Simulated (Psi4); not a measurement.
# PBE/def2-TZVP (ints tolerance 1e-08, sweep point 4) run of CH4O2 (methanediol)

What is the vertical ionisation energy of CH4O2 (methanediol) at PBE/def2-TZVP (ints tolerance 1e-08, sweep point 4)? 

Program for the calculation: Psi4 1.11.

4 further runs of the same task are left out: 4 set aside as unsound or not needed.

### 1 Starting point

The species is CH4O2 (7 atoms), meant as a singlet with charge 0. As SMILES, `OCO`. The shape is that of a PBE0-D4/def2-TZVP optimisation. This is a higher conformer, about 15 kJ/mol above the lowest found by a separate search.

Bond lengths: O1–C2 1.397 Å, C2–O3 1.397 Å, O1–H4 0.960 Å, C2–H5 1.100 Å, C2–H6 1.090 Å, O3–H7 0.960 Å. Angles: O1–C2–O3 114.1°, O1–C2–H5 110.6°, O1–C2–H6 106.0°, O3–C2–H5 110.6°, O3–C2–H6 106.0°, C2–O1–H4 109.5°, C2–O3–H7 109.5°, H5–C2–H6 109.4°.

### 2 The energy at PBE/def2-TZVP (ints tolerance 1e-08, sweep point 4)

calc.in reads:

```
memory 1600 MB

molecule m {
  0 1
  O     -1.179670    -0.442480    -0.114040
  C     -0.056830     0.262760     0.326010
  O      1.123360    -0.484850     0.321120
  H     -1.170080    -0.494150    -1.073060
  H      0.069750     1.188620    -0.253590
  H     -0.249370     0.512030     1.369080
  H      1.462850    -0.541920    -0.575520
  units angstrom
  symmetry c1
}

set {
  basis                def2-TZVP
  puream               true
  scf_type             direct
  dft_radial_points    99
  dft_spherical_points 590
  ints_tolerance       1e-08
  maxiter              60
}

e_tot, wfn = energy('pbe', return_wfn=True)
print_variables()
```

On the command line:

```bash
$ psi4 -i calc.in -o calc.out -n 1
```

calc.out:

```text
[...]
  Running in c1 symmetry.
[...]
  Nuclear repulsion =   81.552904967024205
[...]
  Multiplicity = 1
[...]
  Nalpha       = 13
  Nbeta        = 13
[...]
    Number of basis functions: 117
[...]
   @DF-RKS iter   1:  -190.48081220502146   -7.97469e-02   7.92732e-03 DIIS/ADIIS
[...]
   @RKS iter  10:  -190.81657208019547   -2.67176e-07   5.47400e-07 DIIS
[...]
    Orbital Energies [Eh]
    ---------------------
    Doubly Occupied:
       1A    -18.756837     2A    -18.756834     3A     -9.972013
       4A     -0.979223     5A     -0.919409     6A     -0.618783
       7A     -0.486879     8A     -0.472995     9A     -0.413403
      10A     -0.328198    11A     -0.306281    12A     -0.252469
      13A     -0.247397
[...]
  @RKS Final Energy:  -190.81657208019547
   => Energetics <=
    Nuclear Repulsion Energy =             81.5529049670242046
    One-Electron Energy =                -422.6480932115279074
    Two-Electron Energy =                 174.1888098560309004
    DFT Exchange-Correlation Energy =     -23.9101936917226965
    Empirical Dispersion Energy =           0.0000000000000000
    VV10 Nonlocal Energy =                  0.0000000000000000
    Total Energy =                       -190.8165720801954706
[...]
 Multipole Moments:
 ------------------------------------------------------------------------------------
     Multipole            Electronic (a.u.)      Nuclear  (a.u.)        Total (a.u.)
 ------------------------------------------------------------------------------------
 L = 1.  Multiply by 2.5417464519 to convert [e a0] to [Debye]
 Dipole X            :         -0.0311625            0.2207780            0.1896155
 Dipole Y            :         -1.0552791            1.4804944            0.4252154
 Dipole Z            :          0.0618745           -1.0222805           -0.9604060
 Magnitude           :                                                    1.0673059
[...]
```

It took 22 s on 1 thread of Intel Xeon at 2.70GHz, shared host; peak memory 0.83 GiB.

### 3 The doublet cation

ch4o2.in reads:

```
memory 1600 MB

molecule mol {
  1 2
  O     -1.179670    -0.442480    -0.114040
  C     -0.056830     0.262760     0.326010
  O      1.123360    -0.484850     0.321120
  H     -1.170080    -0.494150    -1.073060
  H      0.069750     1.188620    -0.253590
  H     -0.249370     0.512030     1.369080
  H      1.462850    -0.541920    -0.575520
  symmetry c1
}

set {
  basis                def2-TZVP
  reference            uks
  puream               true
  scf_type             direct
  dft_radial_points    99
  dft_spherical_points 590
  ints_tolerance       1e-08
  maxiter              100
}

energy("pbe")
```

On the command line:

```bash
$ psi4 ch4o2.in ch4o2.out -n 1
```

ch4o2.out:

```text
[...]
  Running in c1 symmetry.
[...]
  Nuclear repulsion =   81.552904967024205
[...]
  Multiplicity = 2
[...]
  Nalpha       = 13
  Nbeta        = 12
[...]
    Number of basis functions: 117
[...]
   @DF-UKS iter   1:  -190.28384447235845    1.17221e-01   5.14674e-03 ADIIS/DIIS
[...]
   @UKS iter  30:  -190.41951078502419   -7.10447e-08   1.58244e-07 DIIS
[...]
   @S^2 Observed:                7.526195695E-01
[...]
    Orbital Energies [Eh]
    ---------------------
    Alpha Occupied:
       1A    -19.097924     2A    -19.097820     3A    -10.275365
       4A     -1.301108     5A     -1.242873     6A     -0.922854
       7A     -0.793930     8A     -0.791114     9A     -0.709509
      10A     -0.654664    11A     -0.602945    12A     -0.586322
      13A     -0.565941
    Alpha Virtual:
      14A     -0.243123    15A     -0.197885    16A     -0.164982
      17A     -0.139955    18A     -0.115077    19A     -0.104473
      20A     -0.015398    21A     -0.005377    22A      0.015031
      23A      0.075128    24A      0.101795    25A      0.109444
[...]
  @UKS Final Energy:  -190.41951078502419
   => Energetics <=
    Nuclear Repulsion Energy =             81.5529049670242046
    One-Electron Energy =                -414.5951187847653046
    Two-Electron Energy =                 166.1640168229632764
    DFT Exchange-Correlation Energy =     -23.5413137902463809
    Empirical Dispersion Energy =           0.0000000000000000
    VV10 Nonlocal Energy =                  0.0000000000000000
    Total Energy =                       -190.4195107850241868
[...]
 Multipole Moments:
 ------------------------------------------------------------------------------------
     Multipole            Electronic (a.u.)      Nuclear  (a.u.)        Total (a.u.)
 ------------------------------------------------------------------------------------
 L = 1.  Multiply by 2.5417464519 to convert [e a0] to [Debye]
 Dipole X            :          0.0033325            0.2207780            0.2241106
 Dipole Y            :         -0.8650004            1.4804944            0.6154940
 Dipole Z            :         -0.1049721           -1.0222805           -1.1272526
 Magnitude           :                                                    1.3037473
[...]
```

Run time: 80 s. Hardware: 1 thread of Intel Xeon at 2.70GHz, shared host; peak memory 0.83 GiB.

### 4 What came out

Level: PBE/def2-TZVP (ints tolerance 1e-08, sweep point 4).

| quantity | value |
| --- | --- |
| singlet CH4O2: total energy | -190.81657 Eh |
| singlet CH4O2: dipole moment | 2.71 D |
| singlet CH4O2: HOMO energy | -6.73 eV |
| singlet CH4O2: LUMO energy | -0.30 eV |
| singlet CH4O2: HOMO–LUMO gap | 6.43 eV |
| doublet cation: total energy | -190.41951 Eh |
| doublet cation: HOMO energy (highest over α and β) | -14.84 eV |
| doublet cation: LUMO energy (lowest over α and β) | -14.78 eV |
| doublet cation: ⟨S²⟩ | 0.753 |
| vertical ionisation energy (to the doublet cation) | 10.805 eV |

Removing an electron at fixed nuclei costs 10.80 eV (249 kcal/mol). The negative HOMO energy of the first species, 6.73 eV, lies 4.07 eV below that difference.
